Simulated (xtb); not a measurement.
**C4H8O2 (butyric acid) at GFN1-xTB**

We compute an optimisation with harmonic vibrations of C4H8O2 (butyric acid). 

Program for the calculation: xtb 6.7.1.

7 further runs of the same task are left out: 7 set aside as unsound or not needed.

## 1. The structure to begin with

C4H8O2: 14 atoms, total charge 0, spin state singlet. As SMILES, `CCCC(=O)O`. Geometry: relaxed at PBE0-D4/def2-TZVP. This is one conformer, not always the lowest. The run starts from this shape.

Bond lengths: C1–C2 1.519 Å, C2–C3 1.527 Å, C3–C4 1.501 Å, C4–O5 1.201 Å, C4–O6 1.347 Å, C1–H7 1.093 Å, C1–H8 1.093 Å, C1–H9 1.092 Å, C2–H10 1.094 Å, C2–H11 1.093 Å, C3–H12 1.095 Å, C3–H13 1.091 Å, O6–H14 0.967 Å. Some angles: C1–C2–C3 112.9°, C2–C3–C4 113.3°, C3–C4–O5 125.9°, C3–C4–O6 112.0°, O5–C4–O6 122.1°, C1–C2–H10 109.8°, C1–C2–H11 110.1°, C3–C2–H10 108.0°, C3–C2–H11 109.2°, C2–C1–H7 111.4°.

## 2. An optimisation with harmonic vibrations at GFN1-xTB

Input file start.xyz:

```xyz
14
C4H8O2
C     -0.64584     0.99379     1.15789
C     -0.61745     0.80645    -0.34904
C     -0.40232    -0.64717    -0.76340
C      0.89773    -1.21793    -0.27568
O      1.02505    -2.20532     0.39584
O      1.95413    -0.48831    -0.68391
H      0.30156     0.69610     1.61541
H     -1.43498     0.39219     1.61668
H     -0.82470     2.03831     1.42085
H     -1.56222     1.14620    -0.78322
H      0.16905     1.42492    -0.78895
H     -0.40569    -0.72465    -1.85540
H     -1.19528    -1.28856    -0.37675
H      2.74096    -0.92598    -0.33033
```

Started as:

```bash
$ xtb start.xyz --ohess vtight --gfn 1 -P 1 | tee out.txt
```

The log of the run:

```text
* xtb version 6.7.1
[...]
          :  # basis functions                  40          :
[...]
          :  # electrons                        36          :
[...]
          :  Hamiltonian                  GFN1-xTB          :
[...]
          :  net charge                          0          :
          :  unpaired electrons                  0          :
[...]
   *** convergence criteria satisfied after 10 iterations ***
[...]
   *** GEOMETRY OPTIMIZATION CONVERGED AFTER 12 ITERATIONS ***
[...]
   *** convergence criteria satisfied after 3 iterations ***
[...]
         ::                     SUMMARY                     ::
         :::::::::::::::::::::::::::::::::::::::::::::::::::::
         :: total energy             -22.196570846661 Eh    ::
         :: gradient norm              0.000023231119 Eh/a0 ::
         :: HOMO-LUMO gap              5.566609334728 eV    ::
         ::.................................................::
         :: SCC energy               -22.418336326828 Eh    ::
         :: -> electrostatic           0.088427136295 Eh    ::
         :: repulsion energy           0.226428716844 Eh    ::
         :: dispersion energy         -0.004663236677 Eh    ::
         :: halogen bond corr.         0.000000000000 Eh    ::
         :: add. restraining           0.000000000000 Eh    ::
         :: total charge              -0.000000000000 e     ::
         :::::::::::::::::::::::::::::::::::::::::::::::::::::
[...]
        18        2.0000           -0.4643697             -12.6361 (HOMO)
        19                         -0.2598005              -7.0695 (LUMO)
[...]
 projected vibrational frequencies (cm⁻¹)
eigval :       -0.00    -0.00    -0.00     0.00     0.00     0.00
eigval :       10.73    84.69   173.43   241.55   362.03   420.08
eigval :      551.09   587.89   683.31   782.92   874.45   893.27
eigval :      930.09  1047.95  1059.00  1100.71  1158.55  1183.27
eigval :     1241.00  1266.28  1311.52  1340.52  1396.18  1432.33
eigval :     1465.08  1476.67  1480.92  1814.77  3017.10  3020.94
eigval :     3035.08  3041.91  3060.94  3079.35  3083.03  3555.39
 reduced masses (amu)
[...]
         ::                  THERMODYNAMIC                  ::
         :::::::::::::::::::::::::::::::::::::::::::::::::::::
         :: total free energy         -22.111330036118 Eh   ::
         ::.................................................::
         :: total energy              -22.196570846661 Eh   ::
         :: zero point energy           0.116788041718 Eh   ::
         :: G(RRHO) w/o ZPVE           -0.031547231175 Eh   ::
         :: G(RRHO) contrib.            0.085240810544 Eh   ::
         :::::::::::::::::::::::::::::::::::::::::::::::::::::
[...]
          | TOTAL ENERGY              -22.196570846661 Eh   |
          | TOTAL ENTHALPY            -22.071657816792 Eh   |
          | TOTAL FREE ENERGY         -22.111330036118 Eh   |
          | GRADIENT NORM               0.000023221936 Eh/α |
[...]
```

Standard error:

```text
normal termination of xtb
```

It took 0.86 s on 1 thread of Intel Xeon Platinum 8488C (Sapphire Rapids), shared host.

## 3. Results

Level: GFN1-xTB.

```
                   quantity          value
    total energy at the end   -22.19657 Eh
              dipole moment         2.21 D
                HOMO energy      -12.64 eV
                LUMO energy       -7.07 eV
              HOMO–LUMO gap        5.57 eV
          dispersion energy  -12.24 kJ/mol
 lowest harmonic wavenumber        11 cm⁻¹
highest harmonic wavenumber      3555 cm⁻¹
          zero-point energy   306.6 kJ/mol
```

**Reading.** At the final geometry: Bond lengths: C1–C2 1.527 Å, C2–C3 1.534 Å, C3–C4 1.510 Å, C4–O5 1.200 Å, C4–O6 1.340 Å, C1–H7 1.090 Å, C1–H8 1.091 Å, C1–H9 1.090 Å, C2–H10 1.094 Å, C2–H11 1.094 Å, C3–H12 1.093 Å, C3–H13 1.092 Å, O6–H14 0.971 Å. Some angles: C1–C2–C3 111.7°, C2–C3–C4 111.6°, C3–C4–O5 125.2°, C3–C4–O6 112.5°, O5–C4–O6 122.3°, C1–C2–H10 109.6°, C1–C2–H11 109.7°, C3–C2–H10 108.7°, C3–C2–H11 109.1°, C2–C1–H7 110.5°. All 36 modes are real, though the softest (11 cm⁻¹) is within numerical noise. Mulliken charges run from -0.53 on O5 to +0.59 on C4.
